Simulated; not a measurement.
We consider chalcopyrite AgGaSe2, described by revPBE (PAW).

Settings: plane-wave cutoff 520 eV, 8×8×8 k mesh, Fermi–Dirac smearing 0.01 eV, no spin polarisation, scalar-relativistic PAW data made under PBE.

On both sides of the equilibrium volume: at 26.007 Å³/atom the pressure is 0.96 GPa and the direct gap at Γ 0.304 eV; at 27.069 Å³/atom they are -0.83 GPa and 0.225 eV. The fitted bulk modulus is 44.6 GPa.

Question: Work out the volume deformation potential of this gap and its pressure coefficient, in two ways.

Answer: a_V = dE_g/d ln V = (0.225 − 0.304)/ln(27.069/26.007) = -1.97 eV. Since dP = −B d ln V, dE_g/dP = −a_V/B = 44 meV/GPa. Straight from the pressures: (0.304 − 0.225)/(0.96 − (-0.83)) = 44 meV/GPa. At this level and over this range the gap at Γ widens under pressure.

Spin–orbit coupling is not included.

Note: the bulk modulus comes from volumes at which shape and atoms were relaxed.
